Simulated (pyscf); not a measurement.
**Routes from H₂N–SiH(NH₂)–NH₂ + SiH₄**

Candidate steps break at most two bonds and form at most two. Each was searched with GFN2-xTB (tblite) first. PySCF, gas phase, ωB97X-D3(BJ)/def2-SVP geometries. Energies: ωB97M-D3(BJ)/def2-TZVP, kJ/mol, from the separated reactants, singlet surface; ΔG‡ with ideal gas, 1 atm, RRHO with modes under 100 cm⁻¹ raised to 100, one conformer, R ln 2 for chiral ones without a mode under 150 cm⁻¹.

| products | type | ΔE‡ | ΔE | ΔG‡ 298 K | ΔG‡ 900 K | ν‡ (cm⁻¹) |
|---|---|---|---|---|---|---|
| H₂N–SiH(NH₂)–NH–SiH₃ + H₂ | four-centre exchange | 173.8 | -32.4 | 210.2 | 299.2 | 1349i |
| H₂N–Si(NH₂)(NH₂)–SiH₃ + H₂ | four-centre exchange | 316.7 | +37.2 | 353.6 | 434.9 | 1647i |

Plain bond fissions and candidates not yet searched are not listed, and one of them may be faster. Each barrier is that of the saddle found; lower ones may exist.
